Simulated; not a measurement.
Results of r²SCANh (PAW) for rock-salt MgSe.

Run with plane-wave cutoff 600 eV, 8×8×8 k mesh, scalar-relativistic PAW data made under PBE.

Computed at the level's own relaxed cell.

Task: Estimate the Young modulus, Poisson ratio, elastic constant C44, elastic constant C11, polycrystal shear modulus (Hill average) and elastic constant C12 that the calculation returns.

Result: 
- Young modulus = 115 GPa
- Poisson ratio = 0.216
- elastic constant C44 = 49.1 GPa
- elastic constant C11 = 127 GPa
- polycrystal shear modulus (Hill average) = 47.2 GPa
- elastic constant C12 = 37.7 GPa

Elastic constants are with the ions relaxed.

Computed values are for the static lattice.

Computing time: very roughly 50 core-minutes.
